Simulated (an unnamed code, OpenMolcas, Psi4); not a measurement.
## How methods differ on C3H4F2 (SMILES C/C(F)=C\F)

C3H4F2: 9 atoms, total charge 0, spin state singlet. As SMILES, `C/C(F)=C\F`. Geometry: relaxed at PBE0-D4/def2-TZVP.

Each level gives the vertical ionisation energy (to the doublet cation) (eV). The values are calculated.

```tsv
level	kind	program	value (eV)	CPU time (all runs)
HF/6-31G* (spherical functions)	Hartree–Fock	OpenMolcas	8.63	-
PBE/6-31G* (spherical functions)	GGA	OpenMolcas	9.05	-
TPSS/6-31G* (spherical functions)	meta-GGA	OpenMolcas	9.06	-
BHLYP/6-31G* (spherical functions)	global hybrid	OpenMolcas	9.39	-
B3LYP/6-31G* (Cartesian functions)	global hybrid	OpenMolcas	9.31	-
B2PLYP/6-31G* (spherical functions)	double hybrid	unnamed code	9.28	23 s
RPA@PBE/6-31G* (spherical functions)	RPA	unnamed code	9.26	24 s
MP2/6-31G* (spherical functions)	perturbation theory	Psi4	9.39	-
```

The values span 8.63 to 9.39 eV. CPU times are rough (shared hosts, several kinds of processor).
